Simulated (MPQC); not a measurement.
**A workflow on MgH2O2 (SMILES [OH][Mg][OH])**

Aim: a series of 10 runs (SVWN5/cc-pVDZ, USVWN5/cc-pVDZ) of H2MgO2. The setting varied is the integration grid. 

The calculation is run with MPQC 2.3.1.

2 further runs of the same task are left out: 1 that didn't finish, 1 set aside as unsound or not needed.

### Step 1. The molecule

The species is MgH2O2 (5 atoms), meant as a singlet with charge 0. SMILES: `[OH][Mg][OH]`. The shape comes from GFN2-xTB, which is rough for such elements, and wasn't checked as a minimum.

Bond lengths: O1–Mg2 1.722 Å, Mg2–O3 1.724 Å, O1–H4 0.953 Å, O3–H5 0.952 Å. Angles: O1–Mg2–O3 132.6°, Mg2–O1–H4 128.2°, Mg2–O3–H5 127.5°.

### Step 2. The energy at SVWN5/cc-pVDZ (run 1)

Input file run.in:

```
% emacs should use -*- KeyVal -*- mode
molecule<Molecule>: (
  symmetry = c1
  unit = angstrom
  { atoms geometry } = {
    O  [ -1.437470 -0.280920 -0.623910 ]
    Mg [ 0.067690 -0.917820 -0.080860 ]
    O  [ 1.473530 -0.177550 0.588660 ]
    H  [ -1.734150 0.624210 -0.608330 ]
    H  [ 1.630390 0.752070 0.724440 ]
  }
)
basis<GaussianBasisSet>: (
  name = "cc-pVDZ"
  molecule = $:molecule
  basisdir = "."
  puream = yes
)
mpqc: (
  checkpoint = no
  savestate = no
  restart = no
  do_energy = yes
  do_gradient = no
  optimize = no
  mole<CLKS>: (
    molecule = $:molecule
    basis = $:basis
    total_charge = 0
    memory = 1000000000
    print_evals = yes
    print_npa = yes
    maxiter = 70
    value_accuracy = 1e-08
    functional<StdDenFunctional>: ( name = "SVWN5" )
    integrator<RadialAngularIntegrator>: ( grid = coarse )
    guess_wavefunction<ExtendedHuckelWfn>: (
      molecule = $:molecule
      total_charge = 0
      multiplicity = 1
      basis<GaussianBasisSet>: (
        name = "STO-3G"
        molecule = $:molecule
      )
    )
  )
)
```

The basis set cc-pVDZ is read from a file made from the Basis Set Exchange's data (not shown).

Command:

```sh
$ mpqc -o run.out run.in
```

Log, shortened:

```text
MPQC: Massively Parallel Quantum Chemistry
[...]
  CLSCF::init: total charge = 0
[...]
  nbasis = 56
[...]
  Integrated electron density error = -0.009901482650
  iter     1 energy = -339.6264794141 delta = 2.81549e-01
  Integrated electron density error = -0.001996339854
  iter     2 energy = -345.1385913298 delta = 2.68963e-01
[...]
  Integrated electron density error = 0.000730848404
  iter    13 energy = -349.7466935473 delta = 3.19593e-06
  Integrated electron density error = 0.000730844881
  iter    14 energy = -349.7466935474 delta = 5.82870e-07
  Integrated electron density error = 0.000730844598
  iter    15 energy = -349.7466935474 delta = 4.16471e-08
  Integrated electron density error = 0.000730844689
  iter    16 energy = -349.7466935474 delta = 1.13749e-08
[...]
  LUMO is    16   A =  -0.089112
  total scf energy = -349.7466935474
Value of the MolecularEnergy: -349.7466935474
[...]
        symmetry = c1
[...]
```

Wall time 9 s (1 thread of Arm Neoverse V1, shared host); peak memory 0.14 GiB.

### Step 3. The triplet: a single-point energy at USVWN5/cc-pVDZ (run 2)

Changes to run.in since step 2:

```diff
@@ -25,3 +25,3 @@
   optimize = no
-  mole<CLKS>: (
+  mole<UKS>: (
     molecule = $:molecule
@@ -29,2 +29,3 @@
     total_charge = 0
+    multiplicity = 3
     memory = 1000000000
@@ -39,3 +40,3 @@
       total_charge = 0
-      multiplicity = 1
+      multiplicity = 3
       basis<GaussianBasisSet>: (
```

The basis set cc-pVDZ is read from a file made from the Basis Set Exchange's data (not shown).

Command:

```sh
$ mpqc -o run.out run.in
```

Log:

```text
MPQC: Massively Parallel Quantum Chemistry
                                   Version 2.3.1

  Using IntegralV3 by default for molecular integrals evaluation

  USCF::init: total charge = 0

  alpha = [ 16 ]
  beta  = [ 14 ]

  Molecular formula H2MgO2

  The following keywords in "run.in" were ignored:
    mpqc:mole:guess_wavefunction:multiplicity

  MPQC options:
    matrixkit     = <ReplSCMatrixKit>
    restart       = no
    checkpoint    = no
    savestate     = no
    do_energy     = yes
    do_gradient   = no
    optimize      = no
    write_pdb     = no
    print_mole    = yes
    print_timings = yes

  SCF::compute: energy accuracy = 1.0000000e-08

  nuclear repulsion energy =   86.3744197625

  Projecting guess wavefunction into the present basis set
      Using symmetric orthogonalization.
      n(basis):            21
      Maximum orthogonalization residual = 1.88801
      Minimum orthogonalization residual = 0.341666
      docc = [ 15]
      socc = [ 0]

      Projecting the guess density.

        The number of electrons in the guess density = 30
        Using symmetric orthogonalization.
        n(basis):            56
        Maximum orthogonalization residual = 4.64395
        Minimum orthogonalization residual = 0.00591206
        The number of electrons in the projected density = 29.7475

      Projecting the guess density.

        The number of electrons in the guess density = 30
        The number of electrons in the projected density = 29.7475

  Beginning iterations.  Basis is cc-pVDZ.
  Integrated electron density error = -0.011186956695
  iter     1 energy = -330.8280668761 delta = 5.07791e-01
  Integrated electron density error = -0.000920819156
  iter     2 energy = -344.2714581497 delta = 4.89557e-01
  Integrated electron density error = -0.009810437368
  iter     3 energy = -342.7770260937 delta = 4.91408e-01
  Integrated electron density error = -0.011571694037
  iter     4 energy = -344.7593390413 delta = 1.05197e-01
  Integrated electron density error = -0.011993551836
  iter     5 energy = -348.6489847535 delta = 1.25199e-01
  Integrated electron density error = -0.007901342074
  iter     6 energy = -349.3226965590 delta = 6.78340e-02
  Integrated electron density error = -0.005382585626
  iter     7 energy = -349.0246153326 delta = 5.40473e-02
  Integrated electron density error = -0.005731387613
  iter     8 energy = -349.1929818716 delta = 1.78395e-02
  Integrated electron density error = -0.006158801582
  iter     9 energy = -349.3763721237 delta = 1.81142e-02
  Integrated electron density error = -0.006424101665
  iter    10 energy = -349.4806092438 delta = 1.22160e-02
  [... 50 further iterations ...]
  Integrated electron density error = 0.000628523778
  iter    61 energy = -349.5025554919 delta = 7.10717e-03
  Integrated electron density error = 0.000539611893
  iter    62 energy = -349.4400318784 delta = 4.67586e-03
  Integrated electron density error = 0.000480935778
  iter    63 energy = -349.3860294838 delta = 3.37394e-03
  Integrated electron density error = 0.000454068019
  iter    64 energy = -349.3562054095 delta = 2.05448e-03
  Integrated electron density error = 0.000471324405
  iter    65 energy = -349.3592766792 delta = 5.60295e-03
  Integrated electron density error = 0.000466080439
  iter    66 energy = -349.3494101344 delta = 4.00658e-03
  Integrated electron density error = 0.000498673762
  iter    67 energy = -349.4177982533 delta = 6.43997e-03
  Integrated electron density error = -0.008217103707
  iter    68 energy = -349.5827741468 delta = 2.41841e-02
  Integrated electron density error = 0.001061072662
  iter    69 energy = -349.5521790118 delta = 9.20337e-03
  Integrated electron density error = 0.001189297343
  iter    70 energy = -349.4922842484 delta = 5.35150e-03

  <S^2>exact = 2.000000
  <S^2>      = 2.002046

  total scf energy = -349.4922842484
ERROR: SC EXCEPTION RAISED:
terminate called after throwing an instance of 'sc::ToleranceExceeded'
```

Run time: 38 s. Hardware: 1 thread of Arm Neoverse V1, shared host; peak memory 0.36 GiB.

No converged result was reached.

Runs 3 to 5 aren't shown in full; the table further down has their settings and results.

### Step 4. The triplet: the energy at USVWN5/cc-pVDZ (run 6)

Changes to run.in since step 3:

```diff
@@ -36,3 +36,3 @@
     functional<StdDenFunctional>: ( name = "SVWN5" )
-    integrator<RadialAngularIntegrator>: ( grid = coarse )
+    integrator<RadialAngularIntegrator>: ( grid = fine )
     guess_wavefunction<ExtendedHuckelWfn>: (
```

The basis set cc-pVDZ is read from a file made from the Basis Set Exchange's data (not shown).

Command:

```sh
$ mpqc -o run.out run.in
```

Log:

```text
MPQC: Massively Parallel Quantum Chemistry
                                   Version 2.3.1

  Using IntegralV3 by default for molecular integrals evaluation

  USCF::init: total charge = 0

  alpha = [ 16 ]
  beta  = [ 14 ]

  Molecular formula H2MgO2

  The following keywords in "run.in" were ignored:
    mpqc:mole:guess_wavefunction:multiplicity

  MPQC options:
    matrixkit     = <ReplSCMatrixKit>
    restart       = no
    checkpoint    = no
    savestate     = no
    do_energy     = yes
    do_gradient   = no
    optimize      = no
    write_pdb     = no
    print_mole    = yes
    print_timings = yes

  SCF::compute: energy accuracy = 1.0000000e-08

  nuclear repulsion energy =   86.3744197625

  Projecting guess wavefunction into the present basis set
      Using symmetric orthogonalization.
      n(basis):            21
      Maximum orthogonalization residual = 1.88801
      Minimum orthogonalization residual = 0.341666
      docc = [ 15]
      socc = [ 0]

      Projecting the guess density.

        The number of electrons in the guess density = 30
        Using symmetric orthogonalization.
        n(basis):            56
        Maximum orthogonalization residual = 4.64395
        Minimum orthogonalization residual = 0.00591206
        The number of electrons in the projected density = 29.7475

      Projecting the guess density.

        The number of electrons in the guess density = 30
        The number of electrons in the projected density = 29.7475

  Beginning iterations.  Basis is cc-pVDZ.
  Integrated electron density error = -0.011186956695
  iter     1 energy = -330.8280668761 delta = 5.07791e-01
  Integrated electron density error = -0.000920819156
  iter     2 energy = -344.2714581497 delta = 4.89557e-01
  Integrated electron density error = -0.009810437368
  iter     3 energy = -342.7770260937 delta = 4.91408e-01
  Integrated electron density error = -0.011571694037
  iter     4 energy = -344.7593390413 delta = 1.05197e-01
  Integrated electron density error = -0.011993551836
  iter     5 energy = -348.6489847535 delta = 1.25199e-01
  Integrated electron density error = -0.007901342074
  iter     6 energy = -349.3226965590 delta = 6.78340e-02
  Integrated electron density error = -0.005382585626
  iter     7 energy = -349.0246153326 delta = 5.40473e-02
  Integrated electron density error = -0.005731387613
  iter     8 energy = -349.1929818716 delta = 1.78395e-02
  Integrated electron density error = -0.006158801582
  iter     9 energy = -349.3763721237 delta = 1.81142e-02
  Integrated electron density error = -0.006424101665
  iter    10 energy = -349.4806092438 delta = 1.22160e-02
  [... 50 further iterations ...]
  Integrated electron density error = 0.000628523778
  iter    61 energy = -349.5025554919 delta = 7.10717e-03
  Integrated electron density error = 0.000539611893
  iter    62 energy = -349.4400318784 delta = 4.67586e-03
  Integrated electron density error = 0.000480935778
  iter    63 energy = -349.3860294838 delta = 3.37394e-03
  Integrated electron density error = 0.000454068019
  iter    64 energy = -349.3562054095 delta = 2.05448e-03
  Integrated electron density error = 0.000471324405
  iter    65 energy = -349.3592766792 delta = 5.60295e-03
  Integrated electron density error = 0.000466080439
  iter    66 energy = -349.3494101344 delta = 4.00658e-03
  Integrated electron density error = 0.000498673762
  iter    67 energy = -349.4177982533 delta = 6.43997e-03
  Integrated electron density error = -0.008217103707
  iter    68 energy = -349.5827741468 delta = 2.41841e-02
  Integrated electron density error = 0.001061072662
  iter    69 energy = -349.5521790118 delta = 9.20337e-03
  Integrated electron density error = 0.001189297343
  iter    70 energy = -349.4922842484 delta = 5.35150e-03

  <S^2>exact = 2.000000
  <S^2>      = 2.002046

  total scf energy = -349.4922842484
ERROR: SC EXCEPTION RAISED:
terminate called after throwing an instance of 'sc::ToleranceExceeded'
```

It took 38 s on 1 thread of Arm Neoverse V1, shared host; peak memory 0.36 GiB.

No converged result was reached.

Runs 7 to 9 aren't shown in full; the table further down has their settings and results.

### Step 5. The triplet: a single-point energy at USVWN5/cc-pVDZ (run 10)

Changes to run.in since step 4:

```diff
@@ -36,3 +36,3 @@
     functional<StdDenFunctional>: ( name = "SVWN5" )
-    integrator<RadialAngularIntegrator>: ( grid = fine )
+    integrator<RadialAngularIntegrator>: ( grid = ultrafine )
     guess_wavefunction<ExtendedHuckelWfn>: (
```

The basis set cc-pVDZ is read from a file made from the Basis Set Exchange's data (not shown).

Command:

```sh
$ mpqc -o run.out run.in
```

Log:

```text
MPQC: Massively Parallel Quantum Chemistry
                                   Version 2.3.1

  Using IntegralV3 by default for molecular integrals evaluation

  USCF::init: total charge = 0

  alpha = [ 16 ]
  beta  = [ 14 ]

  Molecular formula H2MgO2

  The following keywords in "run.in" were ignored:
    mpqc:mole:guess_wavefunction:multiplicity

  MPQC options:
    matrixkit     = <ReplSCMatrixKit>
    restart       = no
    checkpoint    = no
    savestate     = no
    do_energy     = yes
    do_gradient   = no
    optimize      = no
    write_pdb     = no
    print_mole    = yes
    print_timings = yes

  SCF::compute: energy accuracy = 1.0000000e-08

  nuclear repulsion energy =   86.3744197625

  Projecting guess wavefunction into the present basis set
      Using symmetric orthogonalization.
      n(basis):            21
      Maximum orthogonalization residual = 1.88801
      Minimum orthogonalization residual = 0.341666
      docc = [ 15]
      socc = [ 0]

      Projecting the guess density.

        The number of electrons in the guess density = 30
        Using symmetric orthogonalization.
        n(basis):            56
        Maximum orthogonalization residual = 4.64395
        Minimum orthogonalization residual = 0.00591206
        The number of electrons in the projected density = 29.7475

      Projecting the guess density.

        The number of electrons in the guess density = 30
        The number of electrons in the projected density = 29.7475

  Beginning iterations.  Basis is cc-pVDZ.
  Integrated electron density error = -0.011186956695
  iter     1 energy = -330.8280668761 delta = 5.07791e-01
  Integrated electron density error = -0.000920819156
  iter     2 energy = -344.2714581497 delta = 4.89557e-01
  Integrated electron density error = -0.009810437368
  iter     3 energy = -342.7770260937 delta = 4.91408e-01
  Integrated electron density error = -0.011571694037
  iter     4 energy = -344.7593390413 delta = 1.05197e-01
  Integrated electron density error = -0.011993551836
  iter     5 energy = -348.6489847535 delta = 1.25199e-01
  Integrated electron density error = -0.007901342074
  iter     6 energy = -349.3226965590 delta = 6.78340e-02
  Integrated electron density error = -0.005382585626
  iter     7 energy = -349.0246153326 delta = 5.40473e-02
  Integrated electron density error = -0.005731387613
  iter     8 energy = -349.1929818716 delta = 1.78395e-02
  Integrated electron density error = -0.006158801582
  iter     9 energy = -349.3763721237 delta = 1.81142e-02
  Integrated electron density error = -0.006424101665
  iter    10 energy = -349.4806092438 delta = 1.22160e-02
  [... 50 further iterations ...]
  Integrated electron density error = 0.000628523778
  iter    61 energy = -349.5025554919 delta = 7.10717e-03
  Integrated electron density error = 0.000539611893
  iter    62 energy = -349.4400318784 delta = 4.67586e-03
  Integrated electron density error = 0.000480935778
  iter    63 energy = -349.3860294838 delta = 3.37394e-03
  Integrated electron density error = 0.000454068019
  iter    64 energy = -349.3562054095 delta = 2.05448e-03
  Integrated electron density error = 0.000471324405
  iter    65 energy = -349.3592766792 delta = 5.60295e-03
  Integrated electron density error = 0.000466080439
  iter    66 energy = -349.3494101344 delta = 4.00658e-03
  Integrated electron density error = 0.000498673762
  iter    67 energy = -349.4177982533 delta = 6.43997e-03
  Integrated electron density error = -0.008217103707
  iter    68 energy = -349.5827741468 delta = 2.41841e-02
  Integrated electron density error = 0.001061072662
  iter    69 energy = -349.5521790118 delta = 9.20337e-03
  Integrated electron density error = 0.001189297343
  iter    70 energy = -349.4922842484 delta = 5.35150e-03

  <S^2>exact = 2.000000
  <S^2>      = 2.002046

  total scf energy = -349.4922842484
ERROR: SC EXCEPTION RAISED:
terminate called after throwing an instance of 'sc::ToleranceExceeded'
```

It took 39 s on 1 thread of Arm Neoverse V1, shared host; peak memory 0.37 GiB.

The run stopped without converging.

### Step 6. All runs side by side

| run | level | integration grid | partner | energy (Eh) | wall time |
| --- | --- | --- | --- | --- | --- |
| 1 | SVWN5/cc-pVDZ | coarse | base | -349.746694 | 9 s |
| 2 | USVWN5/cc-pVDZ | coarse | triplet | not converged | 38 s |
| 3 | SVWN5/cc-pVDZ | medium | base | -349.745627 | 9.9 s |
| 4 | USVWN5/cc-pVDZ | medium | triplet | not converged | 39 s |
| 5 | SVWN5/cc-pVDZ | fine | base | -349.745369 | 13 s |
| 6 | USVWN5/cc-pVDZ | fine | triplet | not converged | 38 s |
| 7 | SVWN5/cc-pVDZ | xfine | base | -349.745392 | 16 s |
| 8 | USVWN5/cc-pVDZ | xfine | triplet | not converged | 38 s |
| 9 | SVWN5/cc-pVDZ | ultrafine | base | -349.745386 | 25 s |
| 10 | USVWN5/cc-pVDZ | ultrafine | triplet | not converged | 39 s |

Convergence of the total energy of singlet MgH2O2 with the integration grid, against the last point:

| integration grid | from the last (mEh) | wall time |
| --- | --- | --- |
| coarse | -1.308 | 9 s |
| medium | -0.241 | 9.9 s |
| fine | +0.017 | 13 s |
| xfine | -0.006 | 16 s |
| ultrafine | +0.000 | 25 s |

Convergence of the HOMO energy of singlet MgH2O2 with the integration grid, against the last point:

| integration grid | from the last (eV) | wall time |
| --- | --- | --- |
| coarse | +0.0045 | 9 s |
| medium | +0.0002 | 9.9 s |
| fine | +0.0002 | 13 s |
| xfine | -0.0001 | 16 s |
| ultrafine | +0.0000 | 25 s |

### Step 7. Outcome

```
                           quantity          value
 run 9, SVWN5/cc-pVDZ: total energy  -349.74539 Eh
  run 9, SVWN5/cc-pVDZ: HOMO energy       -5.62 eV
  run 9, SVWN5/cc-pVDZ: LUMO energy       -2.42 eV
run 9, SVWN5/cc-pVDZ: HOMO–LUMO gap        3.20 eV
```

What this shows: For the total energy of singlet MgH2O2 to stay within 1 mEh of the last point, medium is the first point of the series from which all later ones do (9.9 s against 25 s). For the total energy of singlet MgH2O2 to stay within 0.1 mEh of the last point, fine is the first point of the series from which all later ones do (13 s against 25 s). For the HOMO energy of singlet MgH2O2 to stay within 0.001 eV of the last point, medium is the first point of the series from which all later ones do (9.9 s against 25 s). Over the runs the total energy spans 0.036 eV. All runs together took 4.4 min, the longest 39 s. 5 of the 10 runs did not end normally.
